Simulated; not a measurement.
System: fcc Ag. Method: HSE06 (plane waves, PAW).

An unreconstructed slab of the (110) face, with its geometry taken from r²SCAN and not relaxed again under HSE06 (forces of up to 0.2 eV/Å remain), has 8 atoms, two equal faces of 11.912 Å² each and an energy of -60749.1607 eV. A bulk cell of 2 atoms with the same orientation and in-plane k mesh has -15187.6336 eV. Energies are extrapolated to zero smearing.

Numerical settings: plane-wave cutoff 500 eV, 6×10×1 k mesh (along the axes of the cell as run), Fermi–Dirac smearing 0.1 eV, scalar-relativistic PAW data made under PBE.

Worked out: γ = (E_slab − N E_bulk per atom)/2A = [-60749.1607 − 8 × (-15187.6336/2)]/(2 × 11.912) = 0.0577 eV/Å². With 16.022 J/m² per eV/Å² this is 0.92 J/m², or 0.69 eV per surface cell and face.

Note: exact exchange on metals is sensitive to the k mesh and can open a false gap; the run warned that the count of filled bands differs between k points; the run warned that its SCF threshold was loose for the stress; the run warned that its exchange threshold was loose for the stress.
